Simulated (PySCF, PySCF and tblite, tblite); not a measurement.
**C₃H₄S₂: a path driven as rotation about a bond, and NMR exchange**

Aim: the barrier and rate of rotation about a bond in C₃H₄S₂ (`S=C/C=C\S`), and what it does to NMR lines.

Programs: PySCF 2.14.0 with density-fitted response routines of our own, and tblite 0.8.0. All values are computed, except where a source is named. Atoms count from 0 throughout.

## 1. The starting structure

9 atoms, charge 0, multiplicity 1; geometry from: force field or distance geometry start.

Bonds of the start (Å): C1–C2 1.51, C1–H5 1.11, C2–C3 1.33, C2–H6 1.09, C3–H7 1.10, C3–S4 1.72, S0–C1 1.66, S4–H8 1.34.

## 2. GFN2-xTB relaxation, start minimum

What the job is given:

```
{"job": {"xc": "GFN2-xTB", "basis": "xTB", "kind": "relax"}, "charge": 0, "multiplicity": 1}
S     -1.371800     1.827600    -0.473100
C     -1.278800     0.166600    -0.514700
C     -0.146300    -0.743400    -0.094000
C      1.065500    -0.502600     0.394400
S      1.806600     0.998800     0.776000
H     -2.149800    -0.407000    -0.882500
H     -0.421100    -1.782700    -0.255200
H      1.694700    -1.373000     0.617400
H      0.814400     1.821700     0.406700
```

Run with:

```console
$ OMP_NUM_THREADS=1 python ens_run.py task.json out
```

The driver reads the study from task.json and runs its stages one after another.

Standard output:

```text
step      E/eV     max force
  0    -405.17699    3.527
  1    -405.31818    1.584
  2    -405.36193    0.615
  3    -405.38271    0.437
  4    -405.39321    0.388
  5    -405.40358    0.390
  6    -405.41274    0.312
  7    -405.42306    0.408
  8    -405.43093    0.321
  9    -405.43636    0.199
 10    -405.44091    0.257
 11    -405.44521    0.227
 12    -405.44866    0.149
 13    -405.45083    0.138
 14    -405.45254    0.137
 15    -405.45429    0.152
 16    -405.45561    0.090
 17    -405.45631    0.073
 18    -405.45679    0.084
 19    -405.45733    0.081
 20    -405.45782    0.067
 21    -405.45805    0.030
 22    -405.45810    0.013
 23    -405.45811    0.012
 24    -405.45812    0.010
 25    -405.45812    0.006
 26    -405.45812    0.004
 27    -405.45812    0.003
 28    -405.45813    0.002
```

The energy fell by 0.281 eV, and the atoms moved 0.11 Å (root mean square).

## 3. Relaxed scan, rotation

What the job is given:

```
{"job": {"xc": "GFN2-xTB", "basis": "xTB", "coordinate": [["t", [0, 1, 2, 3], 0.25], ["t", [0, 1, 2, 6], 0.25], ["t", [5, 1, 2, 3], 0.25], ["t", [5, 1, 2, 6], 0.25]], "kind": "drive"}, "charge": 0, "multiplicity": 1}
S     -1.202155     1.795110    -0.405754
C     -1.203555     0.141573    -0.481353
C     -0.187731    -0.756620    -0.114055
C      1.049978    -0.491749     0.396484
S      1.751312     1.022178     0.749048
H     -2.113310    -0.306872    -0.867296
H     -0.424747    -1.803319    -0.257622
H      1.708375    -1.318233     0.623572
H      0.635395     1.723925     0.331796
```

Standard output:

```text
point  coordinate     E/eV
  0    -75.600     -405.42045
  1    -61.100     -405.31710
  2    -46.200     -405.17458
  3    -31.000     -405.03407
  4    -15.700     -404.92729
  5      0.000     -404.88191
  6     15.600     -404.91149
  7     30.900     -405.00067
  8     46.000     -405.10974
  9     60.800     -405.20967
 10     75.500     -405.27773
 11     90.000     -405.30137
```

The highest point is number 5, 12.4 kcal/mol above the first.

## 4. Nudged elastic band, leg 1

Changed since step 3:

```diff
@@ -1,2 +1,2 @@
-{"job": {"xc": "GFN2-xTB", "basis": "xTB", "coordinate": [["t", [0, 1, 2, 3], 0.25], ["t", [0, 1, 2, 6], 0.25], ["t", [5, 1, 2, 3], 0.25], ["t", [5, 1, 2, 6], 0.25]], "kind": "drive"}, "charge": 0, "multiplicity": 1}
+{"job": {"xc": "GFN2-xTB", "basis": "xTB", "kind": "neb"}, "charge": 0, "multiplicity": 1}
 S     -1.202155     1.795110    -0.405754
```

Standard output:

```text
image   E - E0 / eV
  0       0.0000
  1       0.1616
  2       0.4410
  3       0.5746
  4       0.4121
  5       0.2237
  6       0.1567
```

The highest point is number 3, 13.3 kcal/mol above the first.

## 5. Saddle search, leg 1

What the job is given:

```
{"job": {"xc": "GFN2-xTB", "basis": "xTB", "kind": "saddle"}, "charge": 0, "multiplicity": 1}
S     -1.326205     1.253029    -1.700573
C     -1.171242     0.240833    -0.446591
C     -0.096882    -0.737369    -0.296138
C      1.029096    -0.557717     0.385976
S      1.495421     0.897491     1.237714
H     -1.923873     0.261160     0.341409
H     -0.261807    -1.678200    -0.807043
H      1.778188    -1.328414     0.468366
H      0.477304     1.649187     0.816880
```

Standard output:

```text
step      E/eV     max force
  0    -404.88350   0.0388
  1    -404.88174   0.0372
  2    -404.88180   0.0010
lowest wavenumbers (cm-1): -211.1 131.3 200.9 292.2 391.3 494.2
```

Point group C1; 1 imaginary mode, 211i cm⁻¹, carried by H5, C1, S0, H6. Steps downhill from it reached both ends.

## 6. DFT refinement, start: B3LYP-D3(BJ)/def2-SVP

What the job is given:

```
{"job": {"xc": "B3LYP", "basis": "def2-SVP", "kind": "refine"}, "charge": 0, "multiplicity": 1}
S     -1.202155     1.795110    -0.405754
C     -1.203555     0.141573    -0.481353
C     -0.187731    -0.756620    -0.114055
C      1.049978    -0.491749     0.396484
S      1.751312     1.022178     0.749048
H     -2.113310    -0.306872    -0.867296
H     -0.424747    -1.803319    -0.257622
H      1.708375    -1.318233     0.623572
H      0.635395     1.723925     0.331796
```

Standard output:

```text
step      E/eV     max force
  0    -24838.26189   0.7890
  1    -24838.30705   0.2103
  2    -24838.30898   0.0321
  3    -24838.30903   0.0062
```

Wall time 19 s (1 thread of Arm Neoverse V2, shared host); peak memory 0.5 GiB.

Relaxing gained 0.047 eV and moved the atoms by 0.03 Å on average (rms).

DFT refinement, saddle of leg 1: B3LYP-D3(BJ)/def2-SVP:

What the job is given:

```
{"job": {"xc": "B3LYP", "basis": "def2-SVP", "kind": "refine"}, "charge": 0, "multiplicity": 1}
S     -1.289726     1.276888    -1.682150
C     -1.177141     0.236407    -0.447048
C     -0.102589    -0.739938    -0.285516
C      1.033316    -0.551291     0.376868
S      1.515374     0.908386     1.211220
H     -1.959231     0.232082     0.312153
H     -0.274753    -1.689728    -0.777813
H      1.781343    -1.322934     0.458478
H      0.473406     1.650129     0.833808
```

Standard output:

```text
step      E/eV     max force
  0    -24837.56080   0.6733
  1    -24837.60402   0.1335
  2    -24837.60539   0.0148
```

It took 14 s on 1 thread of Arm Neoverse V2, shared host; peak memory 0.51 GiB.

Relaxing gained 0.045 eV and moved the atoms by 0.05 Å on average (rms).

DFT refinement, end: B3LYP-D3(BJ)/def2-SVP:

What the job is given:

```
{"job": {"xc": "B3LYP", "basis": "def2-SVP", "kind": "refine"}, "charge": 0, "multiplicity": 1}
S     -2.209453     0.262613    -1.755730
C     -1.030615     0.381525    -0.627588
C     -0.013120    -0.585108    -0.463175
C      0.993728    -0.566860     0.438870
S      1.357773     0.612128     1.646869
H     -1.040046     1.251884     0.025595
H     -0.055775    -1.428926    -1.139083
H      1.711627    -1.372899     0.465254
H      0.353817     1.453825     1.391883
```

Standard output:

```text
step      E/eV     max force
  0    -24838.01685   0.7330
  1    -24838.06139   0.1812
  2    -24838.06314   0.0247
  3    -24838.06316   0.0044
```

Wall time 18 s (1 thread of Arm Neoverse V2, shared host); peak memory 0.5 GiB.

The energy fell by 0.046 eV, and the atoms moved 0.04 Å (root mean square).

## 7. Shieldings, start: PBE0/pcSseg-1

What the job is given:

```
{"job": {"kind": "nmr", "xc": "PBE0", "basis": "pcSseg-1", "pop": false}, "charge": 0, "multiplicity": 1}
S     -1.252029     1.812270    -0.423982
C     -1.222309     0.152772    -0.488447
C     -0.190344    -0.757588    -0.114868
C      1.056907    -0.489659     0.399640
S      1.788883     1.020230     0.763508
H     -2.128243    -0.337044    -0.875673
H     -0.423830    -1.816947    -0.257645
H      1.707979    -1.341702     0.622486
H      0.676547     1.763662     0.349802
```

Standard output:

```text
coarse grid: 8992 points
cycle   1  E = -912.5431506657  dE =  5.749e-01  |g| = 2.582e-01  |ddm| = 3.021e+00
cycle   2  E = -912.4981077324  dE =  4.504e-02  |g| = 4.622e-01  |ddm| = 1.003e+00
cycle   3  E = -912.5662838851  dE = -6.818e-02  |g| = 7.583e-02  |ddm| = 6.694e-01
cycle   4  E = -912.5677961414  dE = -1.512e-03  |g| = 2.915e-02  |ddm| = 1.064e-01
cycle   5  E = -912.5680172524  dE = -2.211e-04  |g| = 1.072e-02  |ddm| = 4.458e-02
cycle   6  E = -912.5680495897  dE = -3.234e-05  |g| = 2.563e-03  |ddm| = 1.591e-02
cycle   7  E = -912.5680508059  dE = -1.216e-06  |g| = 1.534e-03  |ddm| = 4.561e-03
final grid: 78608 points
cycle   8  E = -912.6027817850  dE = -7.086e-06  |g| = 8.850e-03  |ddm| = 2.386e-02
cycle   9  E = -912.6027173424  dE =  6.444e-05  |g| = 1.686e-02  |ddm| = 2.660e-02
cycle  10  E = -912.6028025069  dE = -8.516e-05  |g| = 1.348e-03  |ddm| = 2.081e-02
cycle  11  E = -912.6028030688  dE = -5.619e-07  |g| = 3.568e-04  |ddm| = 2.192e-03
cycle  12  E = -912.6028031023  dE = -3.355e-08  |g| = 6.531e-05  |ddm| = 4.411e-04
cycle  13  E = -912.6028031032  dE = -9.099e-10  |g| = 3.033e-05  |ddm| = 8.453e-05
converged SCF energy = -912.6028031032

GIAO shielding tensors (ppm)
atom      isotropic    diamagn.    paramagn.     s11        s22        s33       span
  0 S     -206.766    1056.067   -1262.833  -1171.193   -165.573    716.467   1887.660
  1 C      -45.257     254.262    -299.519   -192.470    -86.917    143.617    336.086
  2 C       53.288     254.819    -201.532    -66.189     53.279    172.773    238.962
  3 C       19.397     257.389    -237.992    -92.901      2.575    148.519    241.420
  4 S      478.919    1055.184    -576.265     23.330    622.242    791.184    767.854
  5 H       20.675      28.265      -7.590     17.582     18.305     26.140      8.558
  6 H       23.982      30.682      -6.701     22.349     22.606     26.990      4.642
  7 H       23.648      29.212      -5.564     20.581     21.814     28.549      7.969
  8 H       15.926      24.130      -8.204      3.724     10.636     33.418     29.694
```

It took 6.4 s on 1 thread of Arm Neoverse V2, shared host; peak memory 0.57 GiB.

This run: HOMO -6.66 eV, LUMO -2.91 eV; dipole 2.47 D.

## 8. Shieldings, saddle of leg 1: PBE0/pcSseg-1

What the job is given:

```
{"job": {"kind": "nmr", "xc": "PBE0", "basis": "pcSseg-1", "pop": false}, "charge": 0, "multiplicity": 1}
S     -1.331303     1.305730    -1.677087
C     -1.200872     0.230482    -0.466232
C     -0.104044    -0.748444    -0.306404
C      1.021638    -0.544909     0.395532
S      1.532210     0.906266     1.251309
H     -1.983037     0.195673     0.315113
H     -0.243159    -1.719410    -0.797711
H      1.763506    -1.344743     0.475329
H      0.545061     1.719355     0.810152
```

Standard output:

```text
coarse grid: 8992 points
cycle   1  E = -912.5159391654  dE =  5.545e-01  |g| = 2.898e-01  |ddm| = 2.964e+00
cycle   2  E = -912.4775674700  dE =  3.837e-02  |g| = 4.905e-01  |ddm| = 8.448e-01
cycle   3  E = -912.5410413790  dE = -6.347e-02  |g| = 9.920e-02  |ddm| = 5.598e-01
cycle   4  E = -912.5432960944  dE = -2.255e-03  |g| = 4.233e-02  |ddm| = 1.225e-01
cycle   5  E = -912.5437414224  dE = -4.453e-04  |g| = 1.377e-02  |ddm| = 5.231e-02
cycle   6  E = -912.5437899430  dE = -4.852e-05  |g| = 2.946e-03  |ddm| = 1.524e-02
cycle   7  E = -912.5437917327  dE = -1.790e-06  |g| = 1.492e-03  |ddm| = 4.487e-03
final grid: 78608 points
cycle   8  E = -912.5787389452  dE = -1.965e-06  |g| = 1.064e-02  |ddm| = 2.439e-02
cycle   9  E = -912.5786563981  dE =  8.255e-05  |g| = 1.990e-02  |ddm| = 3.013e-02
cycle  10  E = -912.5787668488  dE = -1.105e-04  |g| = 2.848e-03  |ddm| = 2.242e-02
cycle  11  E = -912.5787690041  dE = -2.155e-06  |g| = 3.843e-04  |ddm| = 2.761e-03
cycle  12  E = -912.5787690399  dE = -3.577e-08  |g| = 1.264e-04  |ddm| = 4.944e-04
cycle  13  E = -912.5787690436  dE = -3.723e-09  |g| = 4.772e-05  |ddm| = 1.596e-04
cycle  14  E = -912.5787690442  dE = -6.114e-10  |g| = 1.009e-05  |ddm| = 5.641e-05
converged SCF energy = -912.5787690442

GIAO shielding tensors (ppm)
atom      isotropic    diamagn.    paramagn.     s11        s22        s33       span
  0 S     -863.157    1055.758   -1918.915  -2747.213   -563.518    721.260   3468.473
  1 C      -91.787     255.985    -347.772   -257.115   -156.694    138.447    395.561
  2 C       44.323     257.216    -212.893    -51.400     73.133    111.236    162.636
  3 C       55.340     257.205    -201.865    -44.312     52.500    157.831    202.143
  4 S      528.444    1055.098    -526.653    327.945    565.392    691.995    364.050
  5 H       19.404      28.828      -9.424     15.000     20.570     22.643      7.644
  6 H       24.877      30.121      -5.244     22.166     24.921     27.544      5.377
  7 H       25.517      29.784      -4.266     23.319     25.493     27.739      4.420
  8 H       27.629      29.384      -1.755     20.540     28.235     34.111     13.571
```

Run time: 6.7 s. Hardware: 1 thread of Arm Neoverse V2, shared host; peak memory 0.57 GiB.

This run: HOMO -6.71 eV, LUMO -2.74 eV; dipole 1.60 D.

## 9. Shieldings, end: PBE0/pcSseg-1

What the job is given:

```
{"job": {"kind": "nmr", "xc": "PBE0", "basis": "pcSseg-1", "pop": false}, "charge": 0, "multiplicity": 1}
S     -2.249725     0.280896    -1.777168
C     -1.055944     0.371974    -0.657739
C     -0.015041    -0.600621    -0.474879
C      0.990325    -0.555823     0.442986
S      1.381644     0.617116     1.671261
H     -1.034691     1.243030     0.017893
H     -0.038615    -1.463865    -1.146277
H      1.714960    -1.376297     0.461916
H      0.375021     1.491771     1.444903
```

Standard output:

```text
coarse grid: 8992 points
cycle   1  E = -912.5204827533  dE =  5.775e-01  |g| = 3.116e-01  |ddm| = 3.018e+00
cycle   2  E = -912.4312374388  dE =  8.925e-02  |g| = 6.188e-01  |ddm| = 1.394e+00
cycle   3  E = -912.5587400700  dE = -1.275e-01  |g| = 8.138e-02  |ddm| = 9.200e-01
cycle   4  E = -912.5602462445  dE = -1.506e-03  |g| = 3.948e-02  |ddm| = 1.179e-01
cycle   5  E = -912.5606587929  dE = -4.125e-04  |g| = 1.488e-02  |ddm| = 6.619e-02
cycle   6  E = -912.5607180115  dE = -5.922e-05  |g| = 4.164e-03  |ddm| = 2.044e-02
cycle   7  E = -912.5607216255  dE = -3.614e-06  |g| = 2.093e-03  |ddm| = 5.679e-03
final grid: 78608 points
cycle   8  E = -912.5950860676  dE = -3.039e-06  |g| = 1.005e-02  |ddm| = 2.442e-02
cycle   9  E = -912.5950093639  dE =  7.670e-05  |g| = 1.878e-02  |ddm| = 2.998e-02
cycle  10  E = -912.5951115267  dE = -1.022e-04  |g| = 2.152e-03  |ddm| = 2.364e-02
cycle  11  E = -912.5951129816  dE = -1.455e-06  |g| = 3.334e-04  |ddm| = 3.181e-03
cycle  12  E = -912.5951130090  dE = -2.747e-08  |g| = 7.563e-05  |ddm| = 4.146e-04
cycle  13  E = -912.5951130100  dE = -9.895e-10  |g| = 4.766e-05  |ddm| = 1.161e-04
cycle  14  E = -912.5951130106  dE = -6.094e-10  |g| = 1.374e-05  |ddm| = 6.294e-05
converged SCF energy = -912.5951130106

GIAO shielding tensors (ppm)
atom      isotropic    diamagn.    paramagn.     s11        s22        s33       span
  0 S     -626.097    1055.246   -1681.343  -2273.552   -335.428    730.690   3004.242
  1 C      -48.274     256.082    -304.355   -204.565    -94.733    154.477    359.043
  2 C       43.127     253.602    -210.475    -52.398     46.475    135.306    187.704
  3 C       38.685     258.580    -219.895    -81.329     46.474    150.911    232.239
  4 S      508.221    1054.942    -546.721    255.609    590.747    678.309    422.700
  5 H       20.054      31.143     -11.089     14.624     18.336     27.201     12.577
  6 H       24.602      30.770      -6.167     21.842     22.813     29.152      7.311
  7 H       24.615      29.689      -5.074     21.886     21.913     30.046      8.159
  8 H       25.924      29.368      -3.444     19.258     24.609     33.905     14.647
```

Wall time 6.6 s (1 thread of Arm Neoverse V2, shared host); peak memory 0.62 GiB.

In short: HOMO -6.48 eV, LUMO -2.84 eV; dipole 2.86 D.

## 10. Kinetics and line shapes

What the job is given:

```
{"job": {"smiles": "S=CC=CS", "charge": 0, "mult": 1, "motion": "rotation", "what": "diene or enone", "atoms": [1, 2], "drives": [{"terms": [["t", [0, 1, 2, 3], 0.25], ["t", [0, 1, 2, 6], 0.25], ["t", [5, 1, 2, 3], 0.25], ["t", [5, 1, 2, 6], 0.25]], "by": 180, "n": 12}], "study": "path", "level": {"kind": "nmr", "xc": "PBE0", "basis": "pcSseg-1"}, "fields": [60, 250, 700], "first": 3, "seed": 307, "refine": {"xc": "B3LYP", "basis": "def2-SVP"}, "kind": "path"}, "charge": 0, "multiplicity": 1}
S     -1.202155     1.795110    -0.405754
C     -1.203555     0.141573    -0.481353
C     -0.187731    -0.756620    -0.114055
C      1.049978    -0.491749     0.396484
S      1.751312     1.022178     0.749048
H     -2.113310    -0.306872    -0.867296
H     -0.424747    -1.803319    -0.257622
H      1.708375    -1.318233     0.623572
H      0.635395     1.723925     0.331796
```

Standard output:

```text
stationary points (kcal/mol above the start)
  n  kind          group   xTB      DFT    lowest mode
  0  minimum      Cs       0.00     0.00     168.1
  1  saddle       C1      13.29    15.29    -211.1
  2  minimum      Cs       3.61     5.32     107.3

GFN2-xTB energies: T/K, barrier G, reaction G (kcal/mol), k forward, k back (1/s)
 150.00    12.53     3.63   3.45e-06      0.665
 200.00    12.49     3.53      0.187   1.34e+03
 250.00    12.45     3.42        136   1.32e+05
 298.15    12.41     3.30   9.87e+03    2.6e+06
 350.00    12.38     3.18   2.72e+05   2.61e+07
 400.00    12.35     3.05   2.97e+06   1.38e+08
 500.00    12.31     2.81   8.63e+07   1.45e+09

B3LYP-D3(BJ)/def2-SVP energies: T/K, barrier G, reaction G (kcal/mol), k forward, k back (1/s)
 150.00    15.47     5.68   1.82e-10     0.0349
 200.00    15.43     5.59   0.000116        147
 250.00    15.39     5.47      0.369   2.25e+04
 298.15    15.35     5.36       69.6   5.91e+05
 350.00    15.32     5.23   3.99e+03   7.39e+06
 400.00    15.29     5.11    7.4e+04   4.58e+07
 500.00    15.25     4.86    4.5e+06      6e+08

PBE0/pcSseg-1 + D3(BJ) energies: T/K, barrier G, reaction G (kcal/mol), k forward, k back (1/s)
 150.00    14.53     5.34   4.26e-09      0.254
 200.00    14.49     5.24    0.00123        650
 250.00    14.45     5.13       2.45    7.4e+04
 298.15    14.41     5.01        340    1.6e+06
 350.00    14.38     4.88   1.54e+04   1.73e+07
 400.00    14.35     4.76   2.42e+05   9.65e+07
 500.00    14.31     4.51   1.16e+07   1.09e+09
```

Barriers by level (kcal/mol; entropies in cal/(mol K)). Zero-point and thermal terms come from xTB in every row. ΔG‡ leaves symmetry out; the rate counts equivalent paths (a factor of 2); effective ΔG‡, where given, is the barrier that would give that rate by Eyring's equation alone:

```csv
level,ΔE‡,with zero-point,ΔH‡,ΔS‡,ΔG‡ (298 K),ΔE of reaction,k at 298 K (1/s),effective ΔG‡
GFN2-xTB,13.29,12.62,12.68,0.9,12.41,3.61,9.9e+03,12.00
B3LYP-D3(BJ)/def2-SVP,16.23,15.56,15.61,0.9,15.35,5.67,70,14.94
PBE0/pcSseg-1 + D3(BJ),15.29,14.62,14.67,0.9,14.41,5.32,3.4e+02,14.00
```

Sites that the driver pairs across this motion, and where their lines would merge (no couplings; faster rotations or exchange between molecules can average them sooner):

```csv
nucleus,sites: shielding (ppm),proton frequency (MHz),spread (Hz),coalescence (K),lines at 298 K
$^{1}$H,H8: 15.93; H8 (end): 25.92,700,6998,not given,–
$^{13}$C,C3: 19.4; C3 (end): 38.7,700,3396,not given,–
$^{13}$C,C2: 53.3; C2 (end): 43.1,700,1789,not given,–
$^{1}$H,H7: 23.65; H7 (end): 24.61,700,677,not given,–
$^{13}$C,C1: -45.3; C1 (end): -48.3,700,531,not given,–
$^{1}$H,H5: 20.68; H5 (end): 20.05,700,435,not given,–
$^{1}$H,H6: 23.98; H6 (end): 24.60,700,435,not given,–
```

A dash: the driver gave no coalescence for this row (it judged the minor form too scarce).

Rows that set an atom against itself at the end compare its shielding in the two forms.

## 11. What came out

| quantity | value |
| --- | --- |
| barrier (PBE0/pcSseg-1 + D3(BJ)) | ΔE‡ 15.3, ΔG‡(298 K) 14.4 kcal/mol |
| barrier (GFN2-xTB) | ΔE‡ 13.3 kcal/mol |
| rate at 298 K | 3.4e+02 s⁻¹ |
| end of the path | 5.3 kcal/mol from the start |

In words: The barrier is 15.3 kcal/mol at the DFT level (xTB: 13.3); with thermal terms and the count of paths the DFT value gives a rate of 3.4e+02 s⁻¹ at 298 K. An error of 1.4 kcal/mol changes that rate tenfold.
